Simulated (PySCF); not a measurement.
Homolysis of single bonds, series Si NH2-H. Isolated molecules, 0 K electronic values unless said otherwise. Strings in code marks are SMILES.

These are TPSSh-D3(BJ)/def2-TZVP // CAM-B3LYP-D3(BJ)/def2-TZVP (PySCF) values and carry that method's errors. 

```csv
species,dipole moment (D)
whole molecule (`N[Si](N)(N)N`),___
whole molecule (`N[SiH](N)N`),1.10
radical fragment (`N[SiH]N`),1.33
whole molecule (`[SiH4]`),0.00
```

Question: Fill in the missing entries.

Answer: 
- whole molecule (`N[Si](N)(N)N`), dipole moment (D): 0.00
